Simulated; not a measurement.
Geometry optimisation, RKS revPBE/STO-3G.

The input (input.yaml):

```yaml
crystal:
  periodic: [false, false, false]
  atoms:
    - { symbol: F, position_ang: [1.5795, -1.5069, 1.3765] }
    - { symbol: C, position_ang: [0.6483, -0.8106, 0.5875] }
    - { symbol: C, position_ang: [-0.1656, -0.2196, -0.1187] }
    - { symbol: S, position_ang: [-1.164, 0.6161, -1.0848] }
    - { symbol: H, position_ang: [-0.8483, 1.8473, -0.8019] }
basis:
  gaussian: { orbitals: STO-3G }
hamiltonian:
  xc: revpbe
relax:
  f_tol: 0.02
  max_steps: 40
scf:
  lower_state_search: "off"
```

Command:

```bash
$ dft run input.yaml --threads 1 --pin off --max-ram 2048MiB --backend cpu --events-out ev --progress --plain --runs-dir out
```

Q: Where does it end, and by what steps?

A: It converged. The force dipped under the threshold on the way, but the program's further checks kept it going. Limits of this set-up: minimal basis. After 19 steps the energy has fallen by 0.467 eV; C3 moved furthest, 0.10 Å.

```csv
step,energy less start (eV),largest force component (eV/Å),accepted
0,0.0000,3.803,yes
1,-0.3844,1.607,yes
2,-0.4583,0.198,yes
3,-0.4606,0.174,yes
4,-0.4624,0.203,yes
5,-0.4655,0.080,yes
6,-0.4668,0.039,yes
7,-0.4666,0.177,no
8,-0.4671,0.004,yes
9,-0.4671,0.001,yes
10,-0.4671,0.001,yes
11,-0.4671,0.001,yes
12,-0.4671,0.003,yes
13,-0.4671,0.008,yes
14,-0.4671,0.018,yes
15,-0.4671,0.019,yes
16,-0.4622,0.435,no
17,-0.4668,0.130,no
18,-0.4672,0.047,yes
19,-0.4672,0.019,yes
```

```xyz
5
Properties=species:S:1:pos:R:3
F 1.525 -1.527 1.382
C 0.715 -0.840 0.566
C -0.103 -0.170 -0.056
S -1.233 0.586 -1.123
H -0.855 1.879 -0.811
```

Whether the end is a true minimum wasn't checked by a vibrational analysis.

Run time: 15 s on 1 thread of Arm Neoverse V1, with other jobs on the host, peak memory 0.11 GiB.
